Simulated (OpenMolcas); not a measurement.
# AlF2 (SMILES [F][Al][F]) at 6 levels

We compute a comparison of 6 runs (ROHF/STO-3G, UHF/STO-3G, UB3LYP/STO-3G, UM06-2X/STO-3G, UPBE/STO-3G, USVWN5/STO-3G) of AlF2. 

The calculation is run with OpenMolcas 26.06.

### 1 The molecule

AlF2: 3 atoms, total charge 0, spin state doublet. As SMILES, `[F][Al][F]`. The F1–Al2 distance was set to 4.116 Å, away from the relaxed value. At this shape the atoms don't form one bonded unit as the SMILES string has it.

Bond lengths: Al2–F3 1.647 Å.

### 2 The energy at ROHF/STO-3G (run 1)

step1.input reads:

```
&GATEWAY
BASLIB
$CurrDir
COORD
3
angstrom
F        0.749453      -3.816130      -0.026802
Al       0.388700       0.275400       0.245200
F       -0.932500       1.021000      -0.394800
BASIS
STO-3G
GROUP
NoSym
&SEWARD
&SCF
UHF
SPIN
2
SCRAMBLE
0.25
PRORBITALS
1 1
&RASSCF
FILEORB
$Project.UnaOrb
SPIN
2
NACTEL
1 0 0
INACTIVE
15
RAS2
1
OUTORBITALS
Canonical
ORBLISTING
Nothing
```

The basis set STO-3G is read from a file made from the Basis Set Exchange's data (not shown).

Launch:

```
$ export MOLCAS_MEM=1860
$ pymolcas step1.input > step1.log
```

Output:

```text
--- Start Module: gateway ---
[...]
--- Stop Module: gateway /rc=_RC_ALL_IS_WELL_ ---
[...]
      Basis functions           19
[...]
--- Start Module: scf ---
[...]
       Convergence after  30 Iterations
[...]
::    Total SCF energy                               -435.0285729256
[...]
      Total spin, S                                     0.5000000345
[...]
--- Stop Module: scf /rc=_RC_ALL_IS_WELL_ ---
[...]
--- Start Module: rasscf ---
[...]
      Number of active orbitals                  1
[...]
      Spin quantum number                      0.5
[...]
      Active orbitals                            1
[...]
      Number of CSFs                             1
[...]
      Number of root(s) required                 1
[...]
      Convergence after  4 iterations
[...]
      printout of CI-coefficients larger than  0.05 for root  1
      energy=    -435.028573
      conf/sym  1     Coeff  Weight
             1  u   1.00000 1.00000
      Natural orbitals and occupation numbers for root  1
      sym 1:   1.000000
      ************************************************************************************************************************
      *                                                    Final results                                                     *
[...]
::    RASSCF root number  1 Total energy:   -435.02857278
[...]
      Total electronic charge=   31.000000
      Total            charge=   -0.000000
[...]
      Dipole Moment (debye):
      Origin of the operator (angstrom)=    0.1079   -0.7029   -0.0215
                   X=  1.0317E+00               Y= -5.8644E-01               Z=  4.9904E-01           Total=  1.2874E+00
      Quadrupole Moment (debye*angstrom):
[...]
--- Stop Module: rasscf /rc=_RC_ALL_IS_WELL_ ---
[...]
```

It took 2.8 s on 1 thread of Intel Xeon Platinum 8488C (Sapphire Rapids), shared host; peak memory 0.37 GiB.

### 3 The energy at UHF/STO-3G (run 2)

run.inp reads:

```
* AlF2 Hartree-Fock

&GATEWAY
 BASLIB = $CurrDir
 COORD
 3
 angstrom
 F        0.749453      -3.816130      -0.026802
 Al       0.388700       0.275400       0.245200
 F       -0.932500       1.021000      -0.394800
 BASIS = STO-3G
 GROUP = NoSym

&SEWARD

&SCF
 UHF
 SPIN = 2
 THRESHOLDS = 1e-10 1e-07 1e-07 1e-05
 PRORBITALS = 1 1
```

The basis set STO-3G is read from a file made from the Basis Set Exchange's data (not shown).

Launch:

```
$ export MOLCAS_MEM=1860
$ pymolcas run.inp > run.log
```

Output:

```text
--- Start Module: gateway ---
[...]
--- Stop Module: gateway /rc=_RC_ALL_IS_WELL_ ---
--- Start Module: seward ---
[...]
      Basis functions           19
--- Stop Module: seward /rc=_RC_ALL_IS_WELL_ ---
--- Start Module: scf ---
[...]
       Convergence after  64 Iterations
[...]
::    Total SCF energy                               -435.0285730480
[...]
      Total spin, S                                     0.5000000346
[...]
      Total electronic charge=   31.000000
      Total            charge=   -0.000000
[...]
      Dipole Moment (debye):
      Origin of the operator (angstrom)=    0.1079   -0.7029   -0.0215
                   X=  1.0317E+00               Y= -5.8673E-01               Z=  4.9924E-01           Total=  1.2876E+00
      Quadrupole Moment (debye*angstrom):
[...]
--- Stop Module: scf /rc=_RC_ALL_IS_WELL_ ---
[...]
```

Wall time 2.8 s (1 thread of Intel Xeon Platinum 8488C (Sapphire Rapids), shared host); peak memory 0.37 GiB.

Runs 3 to 5 aren't shown in full; the table further down has their settings and results.

### 4 A single-point energy at USVWN5/STO-3G (run 6)

run.inp reads:

```
&gateway
  baslib
  $CurrDir
  coord
  3
  angstrom
  F        0.749453      -3.816130      -0.026802
  Al       0.388700       0.275400       0.245200
  F       -0.932500       1.021000      -0.394800
  basis
  STO-3G
  group
  NoSym

&seward
  gridinput
  Grid=UltraFine
  End of Grid

&scf
  uhf
  spin
  2
  ksdft
  SVWN5
  thresholds
  1e-10 1e-07 1e-07 1e-05
  prorbitals
  1 1
```

The basis set STO-3G is read from a file made from the Basis Set Exchange's data (not shown).

Launch:

```
$ export MOLCAS_MEM=1860
$ pymolcas run.inp > run.log
```

Output:

```text
--- Start Module: gateway ---
[...]
--- Stop Module: gateway /rc=_RC_ALL_IS_WELL_ ---
--- Start Module: seward ---
[...]
      Basis functions           19
--- Stop Module: seward /rc=_RC_ALL_IS_WELL_ ---
--- Start Module: scf ---
[...]
       Convergence after  75 Iterations
[...]
::    Total KS-DFT energy                            -433.7462824635
[...]
      Total spin, S                                     0.5000006153
[...]
      Total electronic charge=   31.000000
      Total            charge=   -0.000000
[...]
      Dipole Moment (debye):
      Origin of the operator (angstrom)=    0.1079   -0.7029   -0.0215
                   X= -1.6589E+00               Y=  1.9599E+01               Z=  1.3409E+00           Total=  1.9715E+01
      Quadrupole Moment (debye*angstrom):
[...]
--- Stop Module: scf /rc=_RC_ALL_IS_WELL_ ---
[...]
```

Run time: 11 s. Hardware: 1 thread of Intel Xeon Platinum 8488C (Sapphire Rapids), shared host; peak memory 0.37 GiB.

### 5 All runs side by side

| run | level | scramble | SCF convergence threshold | integration grid | energy (Eh) | dipole moment (D) | wall time |
| --- | --- | --- | --- | --- | --- | --- | --- |
| 1 | ROHF/STO-3G | 0.25 | – | – | -435.028573 | 1.29 | 2.8 s |
| 2 | UHF/STO-3G | – | 1e-10 | – | -435.028573 | 1.29 | 2.8 s |
| 3 | UB3LYP/STO-3G | – | 1e-10 | UltraFine | -436.147396 | 0.64 | 6.9 s |
| 4 | UM06-2X/STO-3G | – | 1e-10 | UltraFine | -436.177623 | 0.86 | 8.4 s |
| 5 | UPBE/STO-3G | – | 1e-10 | UltraFine | -435.807104 | 1.09 | 65 s |
| 6 | USVWN5/STO-3G | – | 1e-10 | UltraFine | -433.746282 | 19.71 | 11 s |

### 6 Outcome

| quantity | value |
| --- | --- |
| run 6: total energy | -433.74628 Eh |
| run 6: dipole moment | 19.71 D |
| run 6: HOMO energy (highest over α and β) | -0.56 eV |
| run 6: LUMO energy (lowest over α and β) | -0.55 eV |
| run 6: ⟨S²⟩ | 0.750 |

The dipole moment runs from 0.64 D (UB3LYP/STO-3G) to 19.71 D (USVWN5/STO-3G). A spread this wide suggests that the runs stand on different electronic states. Totals of different functionals can't be ranked against each other. In runs 1, 2, 3, 4, 5, 6 the basis is minimal, so dipoles, gaps and forces are rough. All runs together took 96 s, the longest 65 s.
